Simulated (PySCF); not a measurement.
Reading a saddle point

A first-order saddle point of CH3FOS2, closed shell, PBE0-D4/def2-TZVP, with one imaginary mode of 1242i cm⁻¹:

| atom | x (Å) | y (Å) | z (Å) |
| --- | --- | --- | --- |
| H1 | -1.1067 | -0.7542 | 0.3630 |
| O2 | -0.2054 | -0.2383 | 0.8794 |
| C3 | 0.4890 | 0.3159 | -0.0164 |
| S4 | 1.9231 | 1.1798 | 0.4410 |
| S5 | 0.1104 | 0.2745 | -1.6754 |
| H6 | -1.1241 | -0.5659 | -1.2861 |
| F7 | -1.8679 | -1.1435 | -0.4613 |
| H8 | 1.7817 | 0.9320 | 1.7556 |

Program: PySCF 2.14 with density fitting (its default auxiliary sets; JK sets also for MP2 and CCSD(T)). Basis: def2-TZVPP and def2-QZVPP. Cores are frozen in the correlated methods. Extrapolation: Hartree–Fock as exp(−7.88 √X), correlation as X^−2.97.

Which contacts change along the imaginary mode, and what lies on either side? (A judgement: the text doesn't fix the answer.)

The calculation gives: The step is CH₂OS₂ ([OH][C]([S])[SH]) + HF → CH₂OS₂ ([O][C]([SH])[SH]) + HF, with the molecules in contact on both sides. Shortening one way: H1–F7, S5–H6; lengthening the same way: H1–O2, H6–F7.
```tsv
pair	one side (Å)	saddle (Å)	other side (Å)
H1–F7	1.68	1.19	0.95
S5–H6	2.02	1.54	1.35
H1–O2	0.99	1.16	1.63
H6–F7	0.97	1.25	2.09
```

Which side is lower, and how far does the saddle lie above each? (An estimate is asked for; the value comes from the calculation.)

By the calculation: The side with H1–F7, S5–H6 short is lower by 10.6 kJ/mol; the saddle lies 57.4 kJ/mol above it and 46.8 kJ/mol above the other (CCSD(T) at an estimated basis limit (MP2 extrapolated from triple and quadruple zeta, plus CCSD(T) − MP2 in triple zeta); electronic energies).

T1 diagnostic: at most 0.017.

Labels in which every atom is bracketed show which atoms are joined, not bond orders.

For scale, one of the runs: CCSD(T)/def2-TZVPP, 219 basis functions, launched by `OMP_NUM_THREADS=4 python run.py`. Time: 18 min of wall clock on 4 CPU threads of an Intel Xeon; the host was shared. Peak host memory: 4 GiB.
